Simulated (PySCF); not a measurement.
Isomers of C4H5N and their computed core-level spectra.

Method: delta-SCF UKS SCAN, pcX-2 on the ionised atom, pcseg-1 elsewhere, spin-free X2C (PySCF 2.14.0). Geometries: PBE0-D3(BJ)/def2-SVP; isolated species, one conformer each.

Line lists (1s up to Mg, 2p3/2 beyond; areas count atoms within a level, one atom standing for each set equivalent by bonding):
1. C 1s: 290.97 (area 1), 291.40 (area 1), 292.38 (area 1), 292.63 (area 1) eV; N 1s: 405.13 eV
2. C 1s: 290.52 (area 1), 290.88 (area 1), 291.72 (area 1), 292.39 (area 1) eV; N 1s: 405.11 eV
3. C 1s: 291.60 (area 2), 292.21 (area 1), 292.34 (area 1) eV; N 1s: 404.84 eV
4. C 1s: 290.51 (area 1), 291.03 (area 1), 292.13 (area 1), 292.36 (area 1) eV; N 1s: 404.92 eV
5. C 1s: 290.95 (area 1), 291.42 (area 1), 291.51 (area 1), 292.08 (area 1) eV; N 1s: 404.58 eV

Structures:
A. `N#CC1CC1`
B. `[H]/N=C\CC#C`
C. `C=CCC#N`
D. `C=CC1=NC1`
E. `N(=C)CC#C`

Match each list to its structure.

- 1 = C: another candidate has the same counts of sites, so positions decide. C 1s: 290.97 terminal =CH2 carbon, 291.40 alkene CH carbon, 292.38 nitrile carbon, 292.63 sp3 carbon next to a nitrile; N 1s: 405.13 nitrile nitrogen.
- 2 = E: another candidate has the same counts of sites, so positions decide. C 1s: 290.52 terminal alkyne carbon, 290.88 alkyne carbon, 291.72 imine carbon, 292.39 sp3 carbon bound to nitrogen; N 1s: 405.11 imine nitrogen.
- 3 = A: no other candidate has these counts of sites. C 1s: 291.60 three-membered-ring carbon (×2), 292.21 nitrile carbon, 292.34 sp3 carbon next to a nitrile; N 1s: 404.84 nitrile nitrogen.
- 4 = B: another candidate has the same counts of sites, so positions decide. C 1s: 290.51 terminal alkyne carbon, 291.03 alkyne carbon, 292.13 propargylic carbon, 292.36 imine carbon; N 1s: 404.92 imine nitrogen.
- 5 = D: another candidate has the same counts of sites, so positions decide. C 1s: 290.95 terminal =CH2 carbon, 291.42 sp3 carbon bound to nitrogen, 291.51 alkene CH carbon, 292.08 C=N carbon; N 1s: 404.58 C=N nitrogen.

6 of these hole states are spin-contaminated (⟨S²⟩ up to 0.96, against 0.75; counted from 0.85) and less certain.

Timing: 5 timed runs behind this (inputs of 10 atoms) needed 14 to 30 s of wall time each (median 21 s), on one thread of AMD EPYC 9B45 or AMD EPYC 9R45 (where recorded). Some hosts were shared with other jobs, which can slow a run.
